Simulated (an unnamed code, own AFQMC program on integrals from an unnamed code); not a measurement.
# Where AFQMC and coupled cluster stand for ScCH3ClOF, singlet

```xyz
8

C    -0.7377   -0.7161    1.0743
O    -0.0513   -0.0384    0.0808
Sc    0.8581    0.7598   -1.2905
F     1.2876   -0.2737   -2.7261
Cl    1.4488    2.9920   -1.2237
H    -1.7311   -0.2653    1.2469
H    -0.1863   -0.6810    2.0307
H    -0.8881   -1.7772    0.8076
```

Basis def2-SVP. Noble-gas cores (and the filled d shells of Ga–Kr and In–Xe) are frozen. The unnamed code and our own AFQMC program on the same integrals; the CISD trial comes from CCSD amplitudes, and released means the phaseless constraint is let go. Uncertainties: one standard error, sampling alone. The metal's outer-core s and p shells are frozen, which shifts wave-function levels against functionals.

Determinant: RHF, the one that the program's search chose, which needn't be the lowest solution. The geometry is a PBE0/def2-SVP stationary point of this or a neighbouring charge and spin state.

No full CI on the walks' own integrals is used here. The released AFQMC energy serves as the reference, which it does only where one determinant dominates, the energy is flat over the last release times and near the phaseless one (40 meV or 2 meV an electron, half that with transition metals). On small molecules, where full CI could be run and the noise was under 10 meV, such values lay within 10 meV of it in 19 cases of 20, a flattering rate, since the rule was set on those same cases; what remains of the bias isn't in the error bar.

Cautions: no relativity below Rb; outer-core shells of the metal frozen; the released value is read at 0.80 1/Eh with a noise of 12 meV, more than in the cases checked, later times being too noisy (meV from the phaseless value at times in 1/Eh: 10 ± 10 at 0.24, 15 ± 13 at 0.48, 13 ± 12 at 0.80, -16 ± 22 at 1.20); released reference can be 30 meV off for metals.

* T1 diagnostic: 0.0167
* weight of the determinant in the CISD state: 0.799
* size of the correlated space: 30 electrons in 89 orbitals

| level | correlation energy (eV) |
| --- | --- |
| MP2 | -19.3903 |
| CCSD | -20.1635 |
| CCSD(T) | -20.6621 |

(1) Estimate where AFQMC with the constraint released lies against CCSD(T) on the same integrals.

(1) 88.7 ± 12.1 meV below CCSD(T).

Reference: AFQMC with the constraint released, correlation energy -20.751 ± 0.012 eV.

```csv
level,E − E(reference) (meV),share of correlation (%)
CCSD(T),88.7 ± 12.1,99.57
ph-AFQMC/CISD,-13.4 ± 14.3,100.06
```

Released energies are given only where the last usable release times agree within the noise; a slower fall can still hide under it.

Wall-clock times with 8 atoms in the input: CCSD(T)/def2-SVP in the unnamed code, 4.4 s on one NVIDIA H100 GPU, with one thread of AMD EPYC 7R13 (Zen 3). The times give a sense of scale. The hosts and some GPUs were shared with other jobs. The unnamed code was a development build.
